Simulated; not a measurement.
## Molecular dynamics of C$_{2}$H$_{4}$N$_{2}$O$_{2}$

The input (input.yaml):

```yaml
crystal:
  periodic: [false, false, false]
  atoms:
    - { symbol: "N", position_ang: [-0.69951, -1.031679, -0.097121] }
    - { symbol: C, position_ang: [0.199123, -0.400777, 0.646602] }
    - { symbol: O, position_ang: [0.565512, -1.019039, 1.755867] }
    - { symbol: "N", position_ang: [0.761223, 0.770997, 0.396361] }
    - { symbol: C, position_ang: [0.463772, 1.475429, -0.692037] }
    - { symbol: O, position_ang: [-0.438156, 0.992968, -1.580569] }
    - { symbol: H, position_ang: [-1.068563, -1.940675, 0.197823] }
    - { symbol: H, position_ang: [-0.965746, -0.515427, -0.966197] }
    - { symbol: H, position_ang: [1.222817, -0.400739, 2.155927] }
    - { symbol: H, position_ang: [0.042427, 2.017842, -1.813658] }
basis:
  gaussian: { orbitals: def2-SVP }
hamiltonian:
  xc: lda
md:
  timestep: 0.5
  n_steps: 200
  ensemble: nve
  temperature: 300.0
  initial_velocities: maxwell_boltzmann
  seed: 9777
```

Command:

```bash
$ dft run input.yaml --threads 2 --pin off --max-ram 3072MiB --backend cpu --events-out ev --progress --plain --runs-dir out
```

It starts at the highest image of a converged band. Of that band: Neighbouring images differ by up to 1.3 eV, so the band resolves the path poorly. A vibrational analysis at the climbing image gives one clearly imaginary mode, 1601i cm⁻¹: a first-order saddle point.

Output, in part (one step line in 3, the closing report, with atoms numbered from 0):

```
md step     0: t =     0.00 fs  T =   300.0 K  F+E_penalty+E_count = -9131.46319905 eV  E_kin = 0.310224 eV  conserved = -9131.15297505 eV  (31 SCF iters)
md step     3: t =     1.50 fs  T =   249.1 K  F+E_penalty+E_count = -9131.40952390 eV  E_kin = 0.257624 eV  conserved = -9131.15189983 eV  (33 SCF iters)
md step     6: t =     3.00 fs  T =   199.5 K  F+E_penalty+E_count = -9131.35770952 eV  E_kin = 0.206309 eV  conserved = -9131.15140101 eV  (33 SCF iters)
md step     9: t =     4.50 fs  T =   210.6 K  F+E_penalty+E_count = -9131.37008686 eV  E_kin = 0.217768 eV  conserved = -9131.15231926 eV  (34 SCF iters)
md step    12: t =     6.00 fs  T =   194.0 K  F+E_penalty+E_count = -9131.35244873 eV  E_kin = 0.200585 eV  conserved = -9131.15186342 eV  (34 SCF iters)
md step    15: t =     7.50 fs  T =   222.8 K  F+E_penalty+E_count = -9131.38064771 eV  E_kin = 0.230411 eV  conserved = -9131.15023689 eV  (34 SCF iters)
md step    18: t =     9.00 fs  T =   464.5 K  F+E_penalty+E_count = -9131.63127189 eV  E_kin = 0.480362 eV  conserved = -9131.15091013 eV  (32 SCF iters)
md step    21: t =    10.50 fs  T =   904.5 K  F+E_penalty+E_count = -9132.08484146 eV  E_kin = 0.935314 eV  conserved = -9131.14952792 eV  (32 SCF iters)
md step    24: t =    12.00 fs  T =  1690.7 K  F+E_penalty+E_count = -9132.89937854 eV  E_kin = 1.748357 eV  conserved = -9131.15102171 eV  (33 SCF iters)
md step    27: t =    13.50 fs  T =  2666.4 K  F+E_penalty+E_count = -9133.91627833 eV  E_kin = 2.757286 eV  conserved = -9131.15899263 eV  (33 SCF iters)
md step    30: t =    15.00 fs  T =  3057.3 K  F+E_penalty+E_count = -9134.32329046 eV  E_kin = 3.161474 eV  conserved = -9131.16181693 eV  (32 SCF iters)
md step    33: t =    16.50 fs  T =  2601.8 K  F+E_penalty+E_count = -9133.84648421 eV  E_kin = 2.690499 eV  conserved = -9131.15598518 eV  (32 SCF iters)
md step    36: t =    18.00 fs  T =  1879.9 K  F+E_penalty+E_count = -9133.09703177 eV  E_kin = 1.943937 eV  conserved = -9131.15309462 eV  (34 SCF iters)
md step    39: t =    19.50 fs  T =  1244.9 K  F+E_penalty+E_count = -9132.43917305 eV  E_kin = 1.287377 eV  conserved = -9131.15179648 eV  (34 SCF iters)
md step    42: t =    21.00 fs  T =   833.3 K  F+E_penalty+E_count = -9132.01249967 eV  E_kin = 0.861654 eV  conserved = -9131.15084518 eV  (34 SCF iters)
md step    45: t =    22.50 fs  T =   738.7 K  F+E_penalty+E_count = -9131.91529855 eV  E_kin = 0.763844 eV  conserved = -9131.15145488 eV  (35 SCF iters)
md step    48: t =    24.00 fs  T =   881.2 K  F+E_penalty+E_count = -9132.06411774 eV  E_kin = 0.911253 eV  conserved = -9131.15286522 eV  (34 SCF iters)
md step    51: t =    25.50 fs  T =  1113.8 K  F+E_penalty+E_count = -9132.30535068 eV  E_kin = 1.151784 eV  conserved = -9131.15356700 eV  (33 SCF iters)
md step    54: t =    27.00 fs  T =  1348.4 K  F+E_penalty+E_count = -9132.55182089 eV  E_kin = 1.394319 eV  conserved = -9131.15750141 eV  (33 SCF iters)
md step    57: t =    28.50 fs  T =  1650.4 K  F+E_penalty+E_count = -9132.85172966 eV  E_kin = 1.706663 eV  conserved = -9131.14506712 eV  (32 SCF iters)
md step    60: t =    30.00 fs  T =  2706.4 K  F+E_penalty+E_count = -9133.96862347 eV  E_kin = 2.798609 eV  conserved = -9131.17001441 eV  (32 SCF iters)
md step    63: t =    31.50 fs  T =  2643.6 K  F+E_penalty+E_count = -9133.89253741 eV  E_kin = 2.733713 eV  conserved = -9131.15882424 eV  (32 SCF iters)
md step    66: t =    33.00 fs  T =  1940.5 K  F+E_penalty+E_count = -9133.15939825 eV  E_kin = 2.006657 eV  conserved = -9131.15274155 eV  (34 SCF iters)
md step    69: t =    34.50 fs  T =  1331.3 K  F+E_penalty+E_count = -9132.52861012 eV  E_kin = 1.376643 eV  conserved = -9131.15196704 eV  (34 SCF iters)
md step    72: t =    36.00 fs  T =   946.6 K  F+E_penalty+E_count = -9132.13061835 eV  E_kin = 0.978871 eV  conserved = -9131.15174766 eV  (35 SCF iters)
md step    75: t =    37.50 fs  T =   791.0 K  F+E_penalty+E_count = -9131.97024928 eV  E_kin = 0.817952 eV  conserved = -9131.15229719 eV  (35 SCF iters)
md step    78: t =    39.00 fs  T =   831.9 K  F+E_penalty+E_count = -9132.01051970 eV  E_kin = 0.860294 eV  conserved = -9131.15022569 eV  (34 SCF iters)
md step    81: t =    40.50 fs  T =  1286.7 K  F+E_penalty+E_count = -9132.48039949 eV  E_kin = 1.330521 eV  conserved = -9131.14987841 eV  (34 SCF iters)
md step    84: t =    42.00 fs  T =  2164.7 K  F+E_penalty+E_count = -9133.39541293 eV  E_kin = 2.238428 eV  conserved = -9131.15698474 eV  (32 SCF iters)
md step    87: t =    43.50 fs  T =  2499.0 K  F+E_penalty+E_count = -9133.76158462 eV  E_kin = 2.584205 eV  conserved = -9131.17738010 eV  (32 SCF iters)
md step    90: t =    45.00 fs  T =  1767.5 K  F+E_penalty+E_count = -9132.96010082 eV  E_kin = 1.827712 eV  conserved = -9131.13238926 eV  (33 SCF iters)
md step    93: t =    46.50 fs  T =  2674.7 K  F+E_penalty+E_count = -9133.94318561 eV  E_kin = 2.765863 eV  conserved = -9131.17732260 eV  (54 SCF iters)
md step    96: t =    48.00 fs  T =  1993.0 K  F+E_penalty+E_count = -9133.21532073 eV  E_kin = 2.060962 eV  conserved = -9131.15435839 eV  (35 SCF iters)
md step    99: t =    49.50 fs  T =  1042.9 K  F+E_penalty+E_count = -9132.22746577 eV  E_kin = 1.078453 eV  conserved = -9131.14901307 eV  (35 SCF iters)
md step   102: t =    51.00 fs  T =   602.1 K  F+E_penalty+E_count = -9131.77281888 eV  E_kin = 0.622614 eV  conserved = -9131.15020465 eV  (34 SCF iters)
md step   105: t =    52.50 fs  T =   553.9 K  F+E_penalty+E_count = -9131.72480462 eV  E_kin = 0.572788 eV  conserved = -9131.15201654 eV  (35 SCF iters)
md step   108: t =    54.00 fs  T =   711.7 K  F+E_penalty+E_count = -9131.88665982 eV  E_kin = 0.735927 eV  conserved = -9131.15073245 eV  (34 SCF iters)
md step   111: t =    55.50 fs  T =  1189.0 K  F+E_penalty+E_count = -9132.38103548 eV  E_kin = 1.229474 eV  conserved = -9131.15156098 eV  (35 SCF iters)
md step   114: t =    57.00 fs  T =  1914.6 K  F+E_penalty+E_count = -9133.13306293 eV  E_kin = 1.979895 eV  conserved = -9131.15316830 eV  (34 SCF iters)
md step   117: t =    58.50 fs  T =  2667.9 K  F+E_penalty+E_count = -9133.91890446 eV  E_kin = 2.758840 eV  conserved = -9131.16006477 eV  (32 SCF iters)
md step   120: t =    60.00 fs  T =  2575.1 K  F+E_penalty+E_count = -9133.83452729 eV  E_kin = 2.662894 eV  conserved = -9131.17163354 eV  (32 SCF iters)
md step   123: t =    61.50 fs  T =  2059.2 K  F+E_penalty+E_count = -9133.27679898 eV  E_kin = 2.129414 eV  conserved = -9131.14738491 eV  (32 SCF iters)
md step   126: t =    63.00 fs  T =  2436.3 K  F+E_penalty+E_count = -9133.68723844 eV  E_kin = 2.519291 eV  conserved = -9131.16794716 eV  (32 SCF iters)
md step   129: t =    64.50 fs  T =  1608.2 K  F+E_penalty+E_count = -9132.81496626 eV  E_kin = 1.662996 eV  conserved = -9131.15197041 eV  (32 SCF iters)
md step   132: t =    66.00 fs  T =   877.3 K  F+E_penalty+E_count = -9132.05836335 eV  E_kin = 0.907147 eV  conserved = -9131.15121626 eV  (35 SCF iters)
md step   135: t =    67.50 fs  T =   473.5 K  F+E_penalty+E_count = -9131.63987328 eV  E_kin = 0.489600 eV  conserved = -9131.15027373 eV  (35 SCF iters)
md step   138: t =    69.00 fs  T =   483.4 K  F+E_penalty+E_count = -9131.64980120 eV  E_kin = 0.499883 eV  conserved = -9131.14991775 eV  (35 SCF iters)
md step   141: t =    70.50 fs  T =   944.8 K  F+E_penalty+E_count = -9132.12763568 eV  E_kin = 0.976972 eV  conserved = -9131.15066366 eV  (34 SCF iters)
md step   144: t =    72.00 fs  T =  1767.6 K  F+E_penalty+E_count = -9132.97978538 eV  E_kin = 1.827817 eV  conserved = -9131.15196856 eV  (35 SCF iters)
md step   147: t =    73.50 fs  T =  2763.5 K  F+E_penalty+E_count = -9134.01664208 eV  E_kin = 2.857699 eV  conserved = -9131.15894351 eV  (32 SCF iters)
md step   150: t =    75.00 fs  T =  3028.7 K  F+E_penalty+E_count = -9134.30541391 eV  E_kin = 3.131939 eV  conserved = -9131.17347486 eV  (33 SCF iters)
md step   153: t =    76.50 fs  T =  2089.5 K  F+E_penalty+E_count = -9133.30228550 eV  E_kin = 2.160762 eV  conserved = -9131.14152399 eV  (32 SCF iters)
md step   156: t =    78.00 fs  T =  2040.7 K  F+E_penalty+E_count = -9133.27388017 eV  E_kin = 2.110254 eV  conserved = -9131.16362643 eV  (33 SCF iters)
md step   159: t =    79.50 fs  T =  1476.8 K  F+E_penalty+E_count = -9132.67971810 eV  E_kin = 1.527105 eV  conserved = -9131.15261344 eV  (32 SCF iters)
md step   162: t =    81.00 fs  T =   967.6 K  F+E_penalty+E_count = -9132.15263925 eV  E_kin = 1.000601 eV  conserved = -9131.15203850 eV  (33 SCF iters)
md step   165: t =    82.50 fs  T =   701.2 K  F+E_penalty+E_count = -9131.87618340 eV  E_kin = 0.725075 eV  conserved = -9131.15110816 eV  (34 SCF iters)
md step   168: t =    84.00 fs  T =   759.9 K  F+E_penalty+E_count = -9131.93689542 eV  E_kin = 0.785789 eV  conserved = -9131.15110680 eV  (34 SCF iters)
md step   171: t =    85.50 fs  T =  1159.4 K  F+E_penalty+E_count = -9132.35060788 eV  E_kin = 1.198864 eV  conserved = -9131.15174415 eV  (34 SCF iters)
md step   174: t =    87.00 fs  T =  1807.2 K  F+E_penalty+E_count = -9133.02245614 eV  E_kin = 1.868773 eV  conserved = -9131.15368293 eV  (32 SCF iters)
md step   177: t =    88.50 fs  T =  2456.9 K  F+E_penalty+E_count = -9133.69987972 eV  E_kin = 2.540671 eV  conserved = -9131.15920890 eV  (32 SCF iters)
md step   180: t =    90.00 fs  T =  2543.9 K  F+E_penalty+E_count = -9133.79044796 eV  E_kin = 2.630619 eV  conserved = -9131.15982897 eV  (32 SCF iters)
md step   183: t =    91.50 fs  T =  2133.9 K  F+E_penalty+E_count = -9133.35877848 eV  E_kin = 2.206619 eV  conserved = -9131.15215947 eV  (31 SCF iters)
md step   186: t =    93.00 fs  T =  1851.3 K  F+E_penalty+E_count = -9133.07007533 eV  E_kin = 1.914443 eV  conserved = -9131.15563228 eV  (32 SCF iters)
md step   189: t =    94.50 fs  T =  1491.0 K  F+E_penalty+E_count = -9132.69531088 eV  E_kin = 1.541830 eV  conserved = -9131.15348065 eV  (31 SCF iters)
md step   192: t =    96.00 fs  T =  1205.4 K  F+E_penalty+E_count = -9132.39831677 eV  E_kin = 1.246435 eV  conserved = -9131.15188179 eV  (32 SCF iters)
md step   195: t =    97.50 fs  T =  1187.6 K  F+E_penalty+E_count = -9132.37982957 eV  E_kin = 1.228056 eV  conserved = -9131.15177353 eV  (33 SCF iters)
md step   198: t =    99.00 fs  T =  1463.9 K  F+E_penalty+E_count = -9132.66671807 eV  E_kin = 1.513777 eV  conserved = -9131.15294157 eV  (32 SCF iters)
md step   200: t =   100.00 fs  T =  1745.3 K  F+E_penalty+E_count = -9132.95927433 eV  E_kin = 1.804763 eV  conserved = -9131.15451089 eV  (56 SCF iters)
Total energy: -9132.95930057 eV, -335.6300637538 hartree
Atom 0 at    -0.645833    -1.028268    -0.113088 Å, force    -1.633040    -0.479757    -2.511286 eV/Å
Atom 1 at     0.191239    -0.443039     0.605609 Å, force     1.704477     1.209042     3.172130 eV/Å
Atom 2 at     0.550860    -0.959954     1.773693 Å, force    -0.351580    -1.100462     0.139962 eV/Å
Atom 3 at     0.763581     0.730989     0.369311 Å, force     0.010343     3.304530    -1.585317 eV/Å
Atom 4 at     0.336772     1.429626    -0.714681 Å, force     6.472315    -0.367780    -0.749413 eV/Å
Atom 5 at    -0.459691     0.989918    -1.537902 Å, force    -3.342951    -1.686373    -0.977191 eV/Å
Atom 6 at    -0.921343    -1.928897     0.276595 Å, force    -0.446503    -0.393834    -0.323454 eV/Å
Atom 7 at    -0.691945    -0.037441    -1.006410 Å, force    -1.259307    -0.794724    -0.724874 eV/Å
Atom 8 at     1.056889    -0.261504     2.208847 Å, force     0.616494     0.543067     0.286603 eV/Å
Atom 9 at     1.190282     2.057353    -1.509251 Å, force    -1.770248    -0.233709     3.272839 eV/Å
Dipole moment:     0.007720    -0.157372     0.180405 e Å
```

All steps were run. Fragments with unpaired electrons part while the orbitals are held closed-shell, so from then on the energies and the motion are artefacts of the method.

The step under study would form O6–H10 and break C5–H10. These pairs go: O6–H10 1.16 → 1.97 Å, C5–H10 1.32 → 1.32 Å. In the last frame they stand as before the step (other bonds may differ from the relaxed reactants and products). These pairs come and go: their bonding changes 13 times, last at 100 of 100 fs, so the outcome isn't settled. Also parted: N1–H8 1.05 → 1.33 Å. Also joined: O6–H8 1.71 → 1.18 Å. It ends as one piece, C2H4N2O2. Pairs count as bonded within 1.25 times the sum of covalent radii (0.12 Å more for H–H).

Last frame:

```xyz
10
Properties=species:S:1:pos:R:3
N -0.646 -1.028 -0.113
C 0.191 -0.443 0.606
O 0.551 -0.960 1.774
N 0.764 0.731 0.369
C 0.337 1.430 -0.715
O -0.460 0.990 -1.538
H -0.921 -1.929 0.277
H -0.692 -0.037 -1.006
H 1.057 -0.262 2.209
H 1.190 2.057 -1.509
```

The run took 6 min on 2 threads of Arm Neoverse N1, on a shared host, peak memory 0.19 GiB.
